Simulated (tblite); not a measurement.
Compound: C₄H₁₀N (doublet state).
SMILES with atom numbers: `[CH2:1][C:2]([CH3:3])([CH3:4])[NH2:5]` (hydrogens: H6, H7 on C1; H8, H9, H10 on C3; H11, H12, H13 on C4; H14, H15 on N5)

Computed geometry: GFN2-xTB, gas phase. This method treats the open shell by occupation alone, without spin polarisation.

Q: Give the optimised bond lengths and angles.

A: 
```tsv
bond	length (pm)	order
C1–C2	148.0	single
C2–C3, C2–C4	152.9	single
C2–N5	148.3	single
C1–H6, C1–H7	107.4	single
C3–H8 and 5 like bonds	108.7	single
N5–H14, N5–H15	101.5	single
```

Bonds in one row agree within 1 pm and their mean is given. Orders are formal, as drawn. A selection of angles:
```tsv
angle	degrees
C2–C1–H6	119.9
H6–C1–H7	117.7
C1–C2–C3	111.7
C1–C2–N5	108.4
C3–C2–C4	110.7
C3–C2–N5	106.9
C2–C3–H8	110.4
H8–C3–H9	108.6
C2–N5–H14	110.2
H14–N5–H15	108.2
```

N5 (nitrogen bonded to C and 2 H) is pyramidal (angles 110.4°, 110.2° and 108.2°, sum 328.9°, 0.37 Å off the plane of its three neighbours). Of the pairs four or more bonds apart, H12···H15 is among the closest relative to their van der Waals radii: 2.46 Å, 103 % of the sum of Bondi's values. The 3 C–C bonds span 1.480 Å (C1–C2, drawn single) to 1.530 Å (C2–C3, drawn single), a spread of 0.050 Å. C1 (carbon bonded to C and 2 H) is almost planar (angles 120.2°, 119.9° and 117.7°, sum 357.7°, 0.10 Å off the plane of its three neighbours).

Point group: near Cs, missed by 0.09 Å at most; the miss may be what the optimiser left on a soft mode. Its GFN2-xTB frequencies are all real (lowest 154 cm⁻¹). Torsions: H–C1–C2–C3 -38° and 159°, C1–C2–N5–H -61° and 59°. 2 starts were optimised and ended at 0.00 and 1.53 kcal/mol (GFN2-xTB); the lowest of these is shown.

One conformer stands for the species.

Wall time of the runs with 15 atoms in the input: GFN2-xTB harmonic vibrations run, 0.24 s; GFN2-xTB geometry optimisation, 0.26 s. They ran on one thread of Intel Xeon Platinum 8488C. The times give a sense of scale, and aren't a controlled comparison. The hosts were shared with other jobs, which can slow a run.
